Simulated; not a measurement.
Input (CCSD(T)/def2-SVP):

Input:
```yaml
crystal:
  periodic: [false, false, false]
  atoms:
    - {symbol: Li, position_ang: [-0.00000000, -0.00000000, -0.42396811]}
    - {symbol: H, position_ang: [0.00000000, 0.00000000, 1.27190434]}
basis:
  gaussian:
    orbitals: def2-SVP
total_charge: -1
magnetization: {spin_polarized: true, initial_magnetization: 1}
correlation: {method: ccsd_t, electrons: outside_noble_gas}
```

Output:

```
Functional definition: HF
integrals: 0.00 GiB planned
180 factors; integrals over basis functions are off by at most 8.5e-4 eV
mean field: 0.04 GiB planned
mean field evaluation 1: about -216.3576 eV, gradient 3.0e0 eV
mean field evaluation 2: about -216.3603 eV, gradient 3.0e0 eV
mean field evaluation 4: about -216.7393 eV, gradient 8.5e-1 eV
mean field evaluation 8: about -216.7958 eV, gradient 2.8e-3 eV
mean field evaluation 16: about -216.7346 eV, gradient 8.5e-1 eV
mean field evaluation 32: about -214.4281 eV, gradient 9.5e-4 eV
mean field evaluation 64: about -213.6175 eV, gradient 3.1e-3 eV
mean field -216.79576120 eV, -7.9670972748 hartree, gradient 4.5e-6 eV, S^2 0.753139; 3 other end points of the search recorded, 0 dependent functions left out
determinant -216.79576120 eV, -7.9670972748 hartree, with singles and doubles -217.53409585 eV, -7.9942305724 hartree
determinant -214.42812771 eV, -7.8800883486 hartree, with singles and doubles -215.19994922 eV, -7.9084522661 hartree
determinant -214.27736638 eV, -7.8745479721 hartree, with singles and doubles -214.99679850 eV, -7.9009866147 hartree
determinant -213.61746218 eV, -7.8502969400 hartree, with singles and doubles -214.56150865 eV, -7.8849900078 hartree
1 core orbitals not correlated
reference -216.79576120 eV, -7.9670972748 hartree; 2, 1 occupied and 11, 12 virtual orbitals, 180 factors
second order -0.53989043 eV of doubles, -0.00000000 eV of singles
coupled cluster: 0.04 GiB planned
cycle   1  -0.73846323 eV  change   -1.3e-4 eV  update   1.6e-4
cycle   2  -0.73855410 eV  change   -9.1e-5 eV  update   9.2e-5
cycle   3  -0.73854336 eV  change    1.1e-5 eV  update   3.0e-5
cycle   4  -0.73853692 eV  change    6.4e-6 eV  update   1.2e-5
cycle   5  -0.73854250 eV  change   -5.6e-6 eV  update   4.3e-6
cycle   6  -0.73854551 eV  change   -3.0e-6 eV  update   1.2e-6
perturbative correction -0.00472525 eV, -0.0001736497 hartree
Total energy: -217.53903196 eV, -7.9944119713 hartree
```
